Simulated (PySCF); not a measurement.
Telling isomers of C₄H₈N₂ apart by NMR

In vacuum, one conformer, relativity neglected, rapidly exchanging positions averaged. GFN2-xTB geometry; shieldings: GIAO PBE0/pcSseg-1; PySCF 2.14.0 with density-fitted response routines.

Chemical shifts δ = σref − σ; 1H (31.72 ppm), 13C (186.93 ppm) against TMS, all at this level. Where no couplings were computed, multiplicities follow the n + 1 count of equivalent neighbours, and m marks all less simple cases (inequivalent or close neighbours, rings, F or P nearby). Shifts are as computed. Against solution values, carbons near 30 ppm lie about +3 ppm off and those near 130 ppm about +5 ppm (rms about the fit 2.1 ppm; single classes can miss by 10 ppm). Of 1328 compounds with measured shifts, 309 miss one by over three times the rms of a fit or turn the order of signals round; such compounds aren't used in these exercises. Signals without a measured value on file couldn't be tested in this way; 1H shifts scatter by 0.2 ppm about their fit, and single ones miss by 0.5 ppm. OH and NH positions are gas-phase values without hydrogen bonding to other molecules.

(1) Tabulate the signals of `[H]/N=C\[C@@H]1CCN1`, `C/C=N\N=C\C`, `C=N/N=C\CC` and their relative energies.

(2) What is the quickest way to tell [H]/N=C\[C@@H]1CCN1 from C/C=N\N=C\C?

(3) What is the quickest way to tell C/C=N\N=C\C from C=N/N=C\CC?

(4) What is the quickest way to tell [H]/N=C\[C@@H]1CCN1 from C=N/N=C\CC?

Answers

(1) 
| SMILES | carbon types | δC | δH | E rel. (kcal/mol) |
| --- | --- | --- | --- | --- |
| [H]/N=C\[C@@H]1CCN1 | 2×CH 2×CH2 | 175.5, 62.6, 45.5, 26.0 | 12.13 (br s, 1H), 7.87 (d, 1H), 4.16 (m, 1H), 3.90 (m, 1H), 3.54 (m, 1H), 2.28 (m, 1H), 1.99 (m, 1H), 0.62 (br s, 1H) | 0.0 |
| C/C=N\N=C\C | 2×CH 2×CH3 | 128.3, 127.0, 24.2, 14.2 | 6.37 (q, 1H), 6.34 (q, 1H), 2.11 (d, 3H), 1.67 (d, 3H) | 4.0 |
| C=N/N=C\CC | 1×CH 2×CH2 1×CH3 | 129.3, 114.0, 23.4, 14.5 | 6.12 (t, 1H), 6.03 (m, 1H), 6.02 (m, 1H), 2.00 (m, 2H), 1.12 (t, 3H) | 11.1 |

Energies are electronic energies at PBE0/pcSseg-1 on these geometries, without zero-point or thermal terms, each for the one conformer computed, which needn't be the lowest.

(2) Both give the same number of carbon signals, but DEPT or the intensities differ. The first has an sp3 CH bonded to N at 62.6 ppm, the second a methyl carbon (CH3) at 24.2 ppm. Their most deshielded carbons lie at 175.5 and 128.3 ppm. In the proton spectra the most deshielded non-exchanging signals are 7.87 (d, 1H) and 6.37 (q, 1H).

(3) Both give the same number of carbon signals, but DEPT or the intensities differ. The first has a methyl carbon (CH3) at 24.2 ppm, the second a C=N carbon (CH2) at 114.0 ppm. Their most deshielded carbons lie at 128.3 and 129.3 ppm.

(4) Both give the same number of carbon signals, but DEPT or the intensities differ. The first has an sp3 CH bonded to N at 62.6 ppm, the second a C=N carbon (CH2) at 114.0 ppm. Their most deshielded carbons lie at 175.5 and 129.3 ppm. In the proton spectra the most deshielded non-exchanging signals are 7.87 (d, 1H) and 6.12 (t, 1H).

Time and hardware: 3 timed runs behind this (PBE0/pcSseg-1 NMR shielding; inputs of 14 atoms) took 7.1 to 26 s of wall time each, on one thread of various AMD EPYC, Arm Neoverse and Intel Xeon processors. The hosts were shared with other jobs.
